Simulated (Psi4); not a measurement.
**BH (SMILES [BH]): M06-2X/cc-pVDZ (sweep point 6)**

Aim: the vertical ionisation energy of BH at M06-2X/cc-pVDZ (sweep point 6), from 2 runs. The job is set up through a Python script.

Program for the calculation: Psi4 1.11.

4 further runs of the same task are left out: 4 set aside as unsound or not needed.

### 1 The molecule

The species is BH (2 atoms), meant as a singlet with charge 0. SMILES: `[BH]`. Geometry: the measured bond length.

Bond lengths: B1–H2 1.232 Å.

### 2 The energy at M06-2X/cc-pVDZ (sweep point 6)

bh.py reads:

```python
import psi4

psi4.set_memory(1600000000)
psi4.set_num_threads(1)
psi4.set_output_file('psi4.out', False)

molecule = psi4.geometry("""
0 1
B      0.000000     0.000000     0.000000
H      0.000000     0.000000     1.232400
units angstrom
symmetry c1
""")

options = {'basis': 'cc-pVDZ', 'reference': 'rks', 'puream': True, 'scf_type': 'pk', 'dft_radial_points': 99, 'dft_spherical_points': 590}
psi4.set_options(options)

E = psi4.energy("M06-2X")
print(f'total energy {E:.8f} hartree = {E * 27.211386:.5f} eV')
```

Command:

```
$ python bh.py
```

psi4.out:

```text
[...]
  Running in c1 symmetry.
[...]
  Nuclear repulsion =    2.146937725860111
[...]
  Multiplicity = 1
[...]
  Nalpha       = 3
  Nbeta        = 3
[...]
    Number of basis functions: 19
[...]
   @RKS iter   1:   -25.27291573143081   -4.84395e-01   3.61242e-03 DIIS/ADIIS
[...]
   @RKS iter   5:   -25.27695456729032   -6.04310e-08   9.29840e-07 DIIS
[...]
    Orbital Energies [Eh]
    ---------------------
    Doubly Occupied:
       1A     -7.136612     2A     -0.548396     3A     -0.279711
    Virtual:
       4A     -0.039137     5A     -0.039137     6A      0.176398
       7A      0.298997     8A      0.352694     9A      0.352694
      10A      0.413946    11A      0.658704    12A      0.717586
      13A      0.717586    14A      0.736384    15A      0.736384
      16A      1.183581    17A      1.628995    18A      1.628995
      19A      2.159223
    Final Occupation by Irrep:
[...]
  @RKS Final Energy:   -25.27695456729032
   => Energetics <=
    Nuclear Repulsion Energy =              2.1469377258601106
    One-Electron Energy =                 -37.2402232489907732
    Two-Electron Energy =                  11.8712653921375200
    DFT Exchange-Correlation Energy =      -2.0549344362971818
    Empirical Dispersion Energy =           0.0000000000000000
    VV10 Nonlocal Energy =                  0.0000000000000000
    Total Energy =                        -25.2769545672903213
[...]
 Multipole Moments:
 ------------------------------------------------------------------------------------
     Multipole            Electronic (a.u.)      Nuclear  (a.u.)        Total (a.u.)
 ------------------------------------------------------------------------------------
 L = 1.  Multiply by 2.5417464519 to convert [e a0] to [Debye]
 Dipole X            :         -0.0000000            0.0000000           -0.0000000
 Dipole Y            :         -0.0000000            0.0000000           -0.0000000
 Dipole Z            :         -0.5686758            1.1570103            0.5883345
 Magnitude           :                                                    0.5883345
[...]
```

The script printed:

```text
total energy -25.27695457 hartree = -687.82097 eV
```

It took 1.9 s on 1 thread of AMD EPYC 9R45 (Zen 5), shared host; peak memory 0.39 GiB.

### 3 The doublet cation at the same level

job.py reads:

```python
import psi4

psi4.set_memory(1600000000)
psi4.set_num_threads(1)
psi4.set_output_file('run.log', False)

m = psi4.geometry("""
1 2
B      0.000000     0.000000     0.000000
H      0.000000     0.000000     1.232400
symmetry c1
""")

psi4.set_options({
    'basis': 'cc-pVDZ',
    'reference': 'uks',
    'puream': True,
    'scf_type': 'pk',
    'dft_radial_points': 99,
    'dft_spherical_points': 590,
    'maxiter': 150,
})

e, wfn = psi4.energy('m06-2x', return_wfn=True)
print(f'total energy {e:.8f} hartree = {e * 27.211386:.5f} eV')
```

Command:

```
$ python job.py
```

run.log:

```text
[...]
  Running in c1 symmetry.
[...]
  Nuclear repulsion =    2.146937725860111
[...]
  Multiplicity = 2
[...]
  Nalpha       = 3
  Nbeta        = 2
[...]
    Number of basis functions: 19
[...]
   @UKS iter   1:   -24.90108766360697   -1.12567e-01   7.86341e-03 DIIS/ADIIS
[...]
   @UKS iter   8:   -24.92648911525472   -4.34305e-09   1.62250e-07 DIIS
[...]
   @S^2 Observed:                7.517603265E-01
[...]
    Orbital Energies [Eh]
    ---------------------
    Alpha Occupied:
       1A     -7.582074     2A     -0.909141     3A     -0.700181
    Alpha Virtual:
       4A     -0.375872     5A     -0.375872     6A     -0.087996
       7A      0.034154     8A      0.063390     9A      0.063390
      10A      0.107928    11A      0.375851    12A      0.383789
      13A      0.383789    14A      0.405559    15A      0.405560
      16A      0.871271    17A      1.334001    18A      1.334001
      19A      1.910639
    Beta Occupied:
[...]
  @UKS Final Energy:   -24.92648911525472
   => Energetics <=
    Nuclear Repulsion Energy =              2.1469377258601106
    One-Electron Energy =                 -34.9459257615361523
    Two-Electron Energy =                   9.7807210566180860
    DFT Exchange-Correlation Energy =      -1.9082221361967708
    Empirical Dispersion Energy =           0.0000000000000000
    VV10 Nonlocal Energy =                  0.0000000000000000
    Total Energy =                        -24.9264891152547250
[...]
 Multipole Moments:
 ------------------------------------------------------------------------------------
     Multipole            Electronic (a.u.)      Nuclear  (a.u.)        Total (a.u.)
 ------------------------------------------------------------------------------------
 L = 1.  Multiply by 2.5417464519 to convert [e a0] to [Debye]
 Dipole X            :          0.0000000            0.0000000            0.0000000
 Dipole Y            :          0.0000000            0.0000000            0.0000000
 Dipole Z            :         -0.9845069            1.1570103            0.1725034
 Magnitude           :                                                    0.1725034
[...]
```

Standard output:

```text
total energy -24.92648912 hartree = -678.28432 eV
```

Wall time 3 s (1 thread of AMD EPYC 9R45 (Zen 5), shared host); peak memory 0.38 GiB.

### 4 What came out

Level: M06-2X/cc-pVDZ (sweep point 6).

| quantity | value |
| --- | --- |
| singlet BH: total energy | -25.27695 Eh |
| singlet BH: dipole moment | 1.50 D |
| singlet BH: HOMO energy | -7.61 eV |
| singlet BH: LUMO energy | -1.06 eV |
| singlet BH: HOMO–LUMO gap | 6.55 eV |
| doublet cation: total energy | -24.92649 Eh |
| doublet cation: HOMO energy (highest over α and β) | -19.05 eV |
| doublet cation: LUMO energy (lowest over α and β) | -12.92 eV |
| doublet cation: ⟨S²⟩ | 0.752 |
| vertical ionisation energy (to the doublet cation) | 9.537 eV |

The vertical ionisation energy comes to 9.54 eV (920 kJ/mol). The negative HOMO energy of the first species, 7.61 eV, lies 1.93 eV below that difference.
